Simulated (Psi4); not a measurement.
# UHF-D3(BJ)/heavy-aug-cc-pVTZ run of CH3B (SMILES B[CH]), part 2 of 2

Psi4 1.11.

**3. The doublet anion**

calc.inp reads:

```
memory 1600 mb

molecule geom {
  -1 2
  B     -0.352450    -0.401400    -0.071360
  C      0.507540     0.779550    -0.141970
  H     -0.308550    -1.118250     0.866820
  H     -1.104620    -0.672740    -0.931370
  H      1.258080     1.412850     0.277880
  units angstrom
  symmetry c1
  no_reorient
  no_com
}

set globals {
  basis heavy-aug-cc-pVTZ
  reference uhf
  scf_type pk
}

result, w = energy('hf-d3bj2b', return_wfn=True)
oeprop(w, 'NO_OCCUPATIONS', 'MAYER_INDICES', 'MULLIKEN_CHARGES', 'MBIS_CHARGES', title='HF-D3BJ2B')
```

On the command line:

```
$ psi4 -i calc.inp -o calc.out -n 1
```

calc.out:

```text
Psi4 1.11 release

   => Loading Basis Set <=

    Name: HEAVY-AUG-CC-PVTZ
    Role: ORBITAL
    Keyword: BASIS

   => HF-D3(BJ): Empirical Dispersion <=

        s6 =       1.000000
        s8 =       0.917100
        a1 =       0.338500
        a2 =       2.883000

         ---------------------------------------------------------
                                   SCF
                              UHF Reference
                        1 Threads,   1525 MiB Core
         ---------------------------------------------------------

  ==> Geometry <==

    Molecular point group: c1
    Full point group: C1

    Geometry (in Angstrom), charge = -1, multiplicity = 2:

       Center              X                  Y                   Z               Mass
    ------------   -----------------  -----------------  -----------------  -----------------
         B           -0.352450000000    -0.401400000000    -0.071360000000    11.009305360000
         C            0.507540000000     0.779550000000    -0.141970000000    12.000000000000
         H           -0.308550000000    -1.118250000000     0.866820000000     1.007825032230
         H           -1.104620000000    -0.672740000000    -0.931370000000     1.007825032230
         H            1.258080000000     1.412850000000     0.277880000000     1.007825032230

  Running in c1 symmetry.

  Rotational constants: A =      6.74620  B =      0.85648  C =      0.76000 [cm^-1]
  Rotational constants: A = 202245.90518  B =  25676.74360  C =  22784.11740 [MHz]
  Nuclear repulsion =   22.748848453748341

  Charge       = -1
  Multiplicity = 2
  Electrons    = 15
  Nalpha       = 8
  Nbeta        = 7

  ==> Algorithm <==

  SCF Algorithm Type is PK.
  DIIS enabled.
  MOM disabled.
  Fractional occupation disabled.
  Guess Type is SAD.
  Energy threshold   = 1.00e-06
  Density threshold  = 1.00e-06
  Integral threshold = 1.00e-12

  ==> Primary Basis <==

  Basis Set: HEAVY-AUG-CC-PVTZ
    Blend: HEAVY-AUG-CC-PVTZ
    Number of shells: 46
    Number of basis functions: 134
    Number of Cartesian functions: 155
    Spherical Harmonics?: true
    Max angular momentum: 3

  ==> Integral Setup <==

  Using in-core PK algorithm.
   Calculation information:
      Number of atoms:                   5
      Number of AO shells:              46
      Number of primitives:             84
      Number of atomic orbitals:       155
      Number of basis functions:       134

      Integral cutoff                 1.00e-12
      Number of threads:                 1

  Performing in-core PK
  Using 81821070 doubles for integral storage.
  We computed 582697 shell quartets total.
  Whereas there are 584821 unique shell quartets.

  ==> DiskJK: Disk-Based J/K Matrices <==

    J tasked:                  Yes
    K tasked:                  Yes
    wK tasked:                  No
    Memory [MiB]:             1144
    Schwarz Cutoff:          1E-12

  Minimum eigenvalue in the overlap matrix is 2.4113783442E-04.
  Reciprocal condition number of the overlap matrix is 3.3841897069E-05.
    Using symmetric orthogonalization.

  ==> Pre-Iterations <==

  SCF Guess: Superposition of Atomic Densities via on-the-fly atomic UHF (no occupation information).

   -------------------------
    Irrep   Nso     Nmo
   -------------------------
     A        134     134
   -------------------------
    Total     134     134
   -------------------------

  ==> Iterations <==

                        Total Energy        Delta E     RMS |[F,P]|

   @UHF iter SAD:   -63.16068295050817   -6.31607e+01   0.00000e+00
   @UHF iter   1:   -64.06650818036165   -9.05825e-01   3.45981e-03 DIIS/ADIIS
   @UHF iter   2:   -64.18375228290263   -1.17244e-01   1.97543e-03 DIIS/ADIIS
   @UHF iter   3:   -64.22795451468009   -4.42022e-02   3.46477e-04 DIIS/ADIIS
   @UHF iter   4:   -64.23150638670808   -3.55187e-03   1.60965e-04 DIIS/ADIIS
   @UHF iter   5:   -64.23256160960113   -1.05522e-03   8.67600e-05 DIIS
   @UHF iter   6:   -64.23310769981019   -5.46090e-04   6.63135e-05 DIIS
   @UHF iter   7:   -64.23369029246568   -5.82593e-04   5.51461e-05 DIIS
   @UHF iter   8:   -64.23445480710386   -7.64515e-04   3.74057e-05 DIIS
   @UHF iter   9:   -64.23485464941611   -3.99842e-04   1.02092e-05 DIIS
   @UHF iter  10:   -64.23484812857480    6.52084e-06   6.89125e-06 DIIS
   @UHF iter  11:   -64.23485868862386   -1.05600e-05   2.44278e-06 DIIS
   @UHF iter  12:   -64.23485911824476   -4.29621e-07   6.24594e-07 DIIS
  Energy and wave function converged.

  ==> Post-Iterations <==

   @Spin Contamination Metric:   1.788244209E-01
   @S^2 Expected:                7.500000000E-01
   @S^2 Observed:                9.288244209E-01
   @S   Expected:                5.000000000E-01
   @S   Observed:                5.000000000E-01

    Orbital Energies [Eh]
    ---------------------

    Alpha Occupied:

       1A    -10.991572     2A     -7.318391     3A     -0.681090
       4A     -0.438878     5A     -0.304222     6A     -0.276136
       7A     -0.124987     8A     -0.116198

    Alpha Virtual:

       9A      0.152503    10A      0.160050    11A      0.164105
      12A      0.173703    13A      0.241027    14A      0.243307
      15A      0.251382    16A      0.312381    17A      0.323219
      18A      0.342461    19A      0.357114    20A      0.358451
      21A      0.374827    22A      0.429963    23A      0.437695
      24A      0.472854    25A      0.492928    26A      0.512264
      27A      0.533055    28A      0.535761    29A      0.543316
      30A      0.563307    31A      0.593531    32A      0.661722
      33A      0.677043    34A      0.707002    35A      0.799213
      36A      0.819377    37A      0.853459    38A      0.859596
      39A      0.872635    40A      0.888104    41A      0.899189
      42A      0.920738    43A      0.926207    44A      0.949614
      45A      0.950995    46A      0.973227    47A      0.982588
      48A      1.021417    49A      1.125867    50A      1.142523
      51A      1.158101    52A      1.304118    53A      1.323025
      54A      1.357964    55A      1.385334    56A      1.389747
      57A      1.413590    58A      1.448334    59A      1.513416
      60A      1.571378    61A      1.640842    62A      1.646868
      63A      1.667334    64A      1.690525    65A      1.705577
      66A      1.714984    67A      1.729410    68A      1.764135
      69A      1.817205    70A      1.882748    71A      1.920831
      72A      1.927060    73A      2.016438    74A      2.115724
      75A      2.135752    76A      2.161274    77A      2.278087
      78A      2.434439    79A      2.518181    80A      2.538516
      81A      2.582477    82A      2.607047    83A      2.625352
      84A      2.695130    85A      2.720101    86A      2.789707
      87A      2.813699    88A      2.953151    89A      3.125028
      90A      3.130121    91A      3.322209    92A      3.366602
      93A      3.457269    94A      3.614343    95A      3.656918
      96A      3.718926    97A      3.740747    98A      3.777790
      99A      3.804754   100A      3.806320   101A      3.897212
     102A      3.902981   103A      3.922959   104A      4.030708
     105A      4.042220   106A      4.070822   107A      4.100792
     108A      4.145925   109A      4.294908   110A      4.309093
     111A      4.442242   112A      4.479885   113A      4.515523
     114A      4.569121   115A      4.668515   116A      4.705519
     117A      4.758268   118A      4.812555   119A      4.931218
     120A      5.000110   121A      5.006245   122A      5.081817
     123A      5.135596   124A      5.200512   125A      5.318824
     126A      5.561497   127A      5.665242   128A      5.688132
     129A      5.776256   130A      5.840640   131A      6.204643
     132A      6.586435   133A     11.556886   134A     12.980919

    Beta Occupied:

       1A    -10.961493     2A     -7.323830     3A     -0.578936
       4A     -0.430409     5A     -0.278489     6A     -0.246605
       7A     -0.038914

    Beta Virtual:

       8A      0.152291     9A      0.159913    10A      0.166519
      11A      0.172473    12A      0.233473    13A      0.240004
      14A      0.251611    15A      0.310819    16A      0.317750
      17A      0.336206    18A      0.343069    19A      0.351648
      20A      0.370219    21A      0.389690    22A      0.440930
      23A      0.457327    24A      0.489872    25A      0.503289
      26A      0.516489    27A      0.531211    28A      0.553633
      29A      0.556733    30A      0.573053    31A      0.599201
      32A      0.667086    33A      0.672936    34A      0.712624
      35A      0.814413    36A      0.848358    37A      0.851746
      38A      0.861728    39A      0.866994    40A      0.902882
      41A      0.911592    42A      0.935398    43A      0.938403
      44A      0.952935    45A      0.961420    46A      0.978715
      47A      0.988110    48A      1.028382    49A      1.151899
      50A      1.154764    51A      1.180759    52A      1.333308
      53A      1.346739    54A      1.380520    55A      1.411709
      56A      1.415071    57A      1.431829    58A      1.463848
      59A      1.532897    60A      1.582017    61A      1.655303
      62A      1.662946    63A      1.682463    64A      1.692480
      65A      1.724000    66A      1.728357    67A      1.741201
      68A      1.774883    69A      1.830651    70A      1.893130
      71A      1.926053    72A      1.936711    73A      2.036078
      74A      2.118458    75A      2.132189    76A      2.161440
      77A      2.291187    78A      2.422478    79A      2.516865
      80A      2.531596    81A      2.574497    82A      2.609361
      83A      2.635295    84A      2.700511    85A      2.720600
      86A      2.802420    87A      2.824963    88A      2.979699
      89A      3.128074    90A      3.137028    91A      3.342743
      92A      3.388810    93A      3.483904    94A      3.655366
      95A      3.686421    96A      3.741155    97A      3.781660
      98A      3.815532    99A      3.847640   100A      3.848618
     101A      3.909830   102A      3.940761   103A      3.942822
     104A      4.058297   105A      4.069631   106A      4.080838
     107A      4.116020   108A      4.153451   109A      4.302029
     110A      4.316260   111A      4.453617   112A      4.487577
     113A      4.532588   114A      4.576493   115A      4.678635
     116A      4.709951   117A      4.762683   118A      4.814957
     119A      4.939806   120A      5.004467   121A      5.009266
     122A      5.082880   123A      5.141281   124A      5.207321
     125A      5.321407   126A      5.565460   127A      5.669572
     128A      5.698513   129A      5.789835   130A      5.846915
     131A      6.212617   132A      6.593968   133A     11.567980
     134A     12.987735

    Final Occupation by Irrep:
              A
    DOCC [     7 ]
    SOCC [     1 ]
    NA   [     8 ]
    NB   [     7 ]

  @UHF Final Energy:   -64.23485911824476

   => Energetics <=

    Nuclear Repulsion Energy =             22.7488484537483409
    One-Electron Energy =                -133.8222513152844328
    Two-Electron Energy =                  46.8561259165292654
    Total Energy =                        -64.2348591182447564

  UHF NO Occupations:
  HONO-2 :    6  A 1.9954202
  HONO-1 :    7  A 1.9141002
  HONO-0 :    8  A 1.0000000
  LUNO+0 :    9  A 0.0858998
  LUNO+1 :   10  A 0.0045798
  LUNO+2 :   11  A 0.0013314
  LUNO+3 :   12  A 0.0008609

Computation Completed

Properties will be evaluated at   0.000000,   0.000000,   0.000000 [a0]

Properties computed using the SCF density matrix

 Multipole Moments:

 ------------------------------------------------------------------------------------
     Multipole            Electronic (a.u.)      Nuclear  (a.u.)        Total (a.u.)
 ------------------------------------------------------------------------------------

 L = 1.  Multiply by 2.5417464519 to convert [e a0] to [Debye]
 Dipole X            :         -1.9988515            2.1314221            0.1325706
 Dipole Y            :         -4.4056614            4.3315546           -0.0741068
 Dipole Z            :          2.1810265           -1.8808255            0.3002010
 Magnitude           :                                                    0.3364334

 ------------------------------------------------------------------------------------

	total time  =          5 seconds =       0.08 minutes

Properties will be evaluated at   0.000000,   0.000000,   0.000000 [a0]

Properties computed using the HF-D3BJ2B density matrix

  Mulliken Charges: (a.u.)
   Center  Symbol    Alpha    Beta     Spin     Total
       1     B     2.51771  3.05167 -0.53396 -0.56938
       2     C     4.02665  2.60820  1.41845 -0.63484
       3     H     0.54947  0.45811  0.09136 -0.00758
       4     H     0.53475  0.47399  0.06076 -0.00874
       5     H     0.37143  0.40803 -0.03660  0.22054

   Total alpha =  8.00000, Total beta =  7.00000, Total charge = -1.00000

  ==> Computing MBIS Charges <==

  Electron Count from Grid (Expected Number): 15.00000 (15.00000)
  Difference:  0.00000

  MBIS Charges: (a.u.)
   Center  Symbol  Z      Pop.       Charge
      1       B    5    5.186032   -0.186032
      2       C    6    6.770624   -0.770624
      3       H    1    1.121125   -0.121125
      4       H    1    1.111613   -0.111613
      5       H    1    0.810607    0.189393

  MBIS Dipoles: [e a0]
   Center  Symbol  Z        X           Y           Z
      1       B    5   -0.042201   -0.049070   -0.007086
      2       C    6    0.020934    0.061227   -0.040918
      3       H    1    0.015320   -0.023540    0.052799
      4       H    1   -0.032322    0.000778   -0.051968
      5       H    1    0.032139    0.027067    0.018051

  MBIS Quadrupoles: [e a0^2]
   Center  Symbol  Z      XX        XY        XZ        YY        YZ        ZZ
      1       B    5   -7.3166    0.2637    0.3031   -7.2008   -0.2001   -6.9887
      2       C    6   -7.1533    0.0522    0.3494   -7.0954   -0.3036   -6.4940
      3       H    1   -0.7772    0.0135    0.0100   -0.7936    0.0210   -0.8036
      4       H    1   -0.7725    0.0043   -0.0159   -0.7467   -0.0163   -0.7712
      5       H    1   -0.4557    0.0059   -0.0003   -0.4443   -0.0098   -0.4486

  MBIS Octupoles: [e a0^3]
   Center  Symbol  Z      XXX       XXY       XXZ       XYY       XYZ       XZZ       YYY       YYZ       YZZ       ZZZ
      1       B    5   -1.5265   -0.3069    0.8748   -0.0073    0.3091    0.0825   -1.7788   -0.7688    0.2207   -0.1289
      2       C    6   -0.8780   -0.0895    0.0294    0.2779   -0.0817   -0.3227   -0.6791   -0.1124   -0.5190    0.1881
      3       H    1    0.0178    0.0188    0.0119   -0.0014    0.0105    0.0316    0.0216    0.0001    0.0071    0.0065
      4       H    1    0.0164   -0.0039   -0.0002    0.0027   -0.0029   -0.0052    0.0225   -0.0149    0.0306   -0.0224
      5       H    1    0.0066    0.0058    0.0013    0.0067    0.0005    0.0022    0.0066    0.0048   -0.0041    0.0084

  MBIS Radial Moments:
   Center  Symbol  Z      [a0^2]      [a0^3]      [a0^4]
      1       B    5   21.506088   83.538609   424.044588
      2       C    6   20.742768   62.541546   239.021209
      3       H    1    2.374425    4.951641   12.483228
      4       H    1    2.290467    4.698857   11.642946
      5       H    1    1.348623    2.506989    5.660150

  MBIS Valence Widths: [a0]
   Center  Symbol  Z     Width
      1       B    5    0.711474
      2       C    6    0.580738
      3       H    1    0.423002
      4       H    1    0.417708
      5       H    1    0.374417

  MBIS Valence Charges: (a.u.)
   Center  Symbol  Z     Charge
      1       B    5   -3.393993
      2       C    6   -5.049051
      3       H    1   -1.121125
      4       H    1   -1.111613
      5       H    1   -0.810607

  Mayer Bond Indices:

  Total Bond Index:
  Irrep: 1 Size: 5 x 5

                 1                   2                   3                   4                   5

    1     0.00000000000000     1.53341986109559     0.99610447021114     1.02530480535292     0.01696765582490
    2     1.53341986109559     0.00000000000000    -0.02573408575433    -0.04829119163477     0.94097759010218
    3     0.99610447021114    -0.02573408575433     0.00000000000000    -0.00732654145782     0.00036246839328
    4     1.02530480535292    -0.04829119163477    -0.00732654145782     0.00000000000000     0.00072462298920
    5     0.01696765582490     0.94097759010218     0.00036246839328     0.00072462298920     0.00000000000000

  Alpha Contribution:
  Irrep: 1 Size: 5 x 5

                 1                   2                   3                   4                   5

    1     0.00000000000000     0.65783818165293     0.50544471576203     0.52034604913488     0.01301061068426
    2     0.65783818165293     0.00000000000000    -0.02482089962079    -0.03500027171664     0.46945246686662
    3     0.50544471576203    -0.02482089962079     0.00000000000000    -0.00428377221864    -0.00030601821390
    4     0.52034604913488    -0.03500027171664    -0.00428377221864     0.00000000000000     0.00132727507908
    5     0.01301061068426     0.46945246686662    -0.00030601821390     0.00132727507908     0.00000000000000

  Beta Contribution:
  Irrep: 1 Size: 5 x 5

                 1                   2                   3                   4                   5

    1     0.00000000000000     0.87558167944265     0.49065975444911     0.50495875621804     0.00395704514064
    2     0.87558167944265     0.00000000000000    -0.00091318613353    -0.01329091991813     0.47152512323557
    3     0.49065975444911    -0.00091318613353     0.00000000000000    -0.00304276923918     0.00066848660718
    4     0.50495875621804    -0.01329091991813    -0.00304276923918     0.00000000000000    -0.00060265208988
    5     0.00395704514064     0.47152512323557     0.00066848660718    -0.00060265208988     0.00000000000000

  Atomic Valences:

 #  #
 Irrep: 1
      1:    3.571796792484553
      2:    2.400372173808672
      3:    0.963406311392274
      4:    0.970411695249534
      5:    0.959032337309569

  Natural Orbital Occupations:

  Alpha Occupations:
  HONO-2 :    6  A    1.000
  HONO-1 :    7  A    1.000
  HONO-0 :    8  A    1.000
  LUNO+0 :    9  A    0.000
  LUNO+1 :   10  A    0.000
  LUNO+2 :   11  A    0.000
  LUNO+3 :   12  A    0.000

  Beta Occupations:
  HONO-2 :    5  A    1.000
  HONO-1 :    6  A    1.000
  HONO-0 :    7  A    1.000
  LUNO+0 :    8  A    0.000
  LUNO+1 :    9  A    0.000
  LUNO+2 :   10  A    0.000
  LUNO+3 :   11  A    0.000

  Total Occupations:
  HONO-2 :    5  A    2.000
  HONO-1 :    6  A    2.000
  HONO-0 :    7  A    2.000
  LUNO+0 :    8  A    1.000
  LUNO+1 :    9  A    0.000
  LUNO+2 :   10  A    0.000
  LUNO+3 :   11  A    0.000

    Psi4 run time: 0:00:06.58
```

Run time: 7.2 s. Hardware: 1 thread of AMD EPYC 9R45 (Zen 5), shared host; peak memory 0.84 GiB.

Atomic charges (e):

```
atom    MBIS  Mulliken
  B1  -0.186    -0.569
  C2  -0.771    -0.635
  H3  -0.121    -0.008
  H4  -0.112    -0.009
  H5  +0.189    +0.221
```

**4. Summary of results**

This closing draws on all 2 parts.

At UHF-D3(BJ)/heavy-aug-cc-pVTZ:

```
                                         quantity          value
                       triplet CH3B: total energy   -64.23002 Eh
                      triplet CH3B: dipole moment         0.92 D
 triplet CH3B: HOMO energy (highest over α and β)      -10.59 eV
  triplet CH3B: LUMO energy (lowest over α and β)        0.41 eV
                  triplet CH3B: dispersion energy  -46.16 kJ/mol
                               triplet CH3B: ⟨S²⟩          2.017
                      doublet anion: total energy   -64.23486 Eh
doublet anion: HOMO energy (highest over α and β)       -1.06 eV
 doublet anion: LUMO energy (lowest over α and β)        4.14 eV
                 doublet anion: dispersion energy  -46.16 kJ/mol
                              doublet anion: ⟨S²⟩          0.929
vertical electron affinity (to the doublet anion)       0.132 eV
```

At fixed nuclei the extra electron is bound by 0.13 eV (12.7 kJ/mol). ⟨S²⟩ (doublet anion) is 0.93 where a pure doublet has 0.75: the reference is spin-contaminated.
